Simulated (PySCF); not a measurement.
C₃H₇N.
Geometry (PBE0-D3(BJ)/def2-SVP, Å), atoms numbered from 1 in this order:
```
atom  x, y, z in Å
C1    -1.3518   -0.1926   -0.0845
C2    -0.0351    0.5593    0.0776
C3     1.1163   -0.3545    0.3835
N4     2.1965   -0.5007   -0.2619
H5    -1.5842   -0.7874    0.8130
H6    -2.1891    0.5018   -0.2486
H7    -1.3121   -0.8844   -0.9398
H8     0.1964    1.1464   -0.8275
H9    -0.1275    1.2812    0.9094
H10    0.9858   -0.9795    1.2877
H11    2.2029    0.1249   -1.0778
```

The closed-shell ground state was solved at several levels (PySCF, density fitting, gas phase, non-relativistic).

```csv
level,basis functions,total energy (Eh),HOMO (eV),LUMO (eV),gap (eV),dipole (D)
B3LYP/def2-SVPD,136,-173.1535,-7.29,-0.45,6.84,2.67
PBE0/pcSseg-1,103,-173.0307,-7.46,0.02,7.48,2.63
B3LYP/pcJ-1,178,-173.2804,-7.19,-0.23,6.96,2.60
```

Task: Estimate the row for CAM-B3LYP/pcSseg-2, a basis of 242 functions; the other rows only guide the guess.

Result: Total energy -173.2386 Eh, HOMO -8.99 eV, LUMO 0.92 eV, gap 9.91 eV, dipole 2.75 D.

Task: Over all these levels, which gives the widest orbital gap and which the narrowest?

Result: CAM-B3LYP/pcSseg-2 (range-separated hybrid) has the widest, 9.91 eV, and B3LYP/def2-SVPD (global hybrid, 20 % exact exchange) the narrowest, 6.84 eV. Functional and basis both differ between the two, so the spread mixes both effects.

Task: How far do the dipole and the HOMO energy spread over the levels?

Result: The dipole runs from 2.60 to 2.75 D (mean 2.66 D) and the HOMO from -8.99 to -7.19 eV.

One conformer stands for the species.

Wall time of the runs with 11 atoms in the input: PBE0/pcSseg-1 NMR shielding, 7.3 s; B3LYP/pcJ-1 indirect spin-spin coupling, 12 s; TDDFT B3LYP/def2-SVPD, 21 s; CAM-B3LYP/pcSseg-2 NMR shielding, 24 s. They ran on one thread of Intel Xeon Platinum 8488C. Each time covers all that its run computed. The hosts were shared with other jobs, which can slow a run.
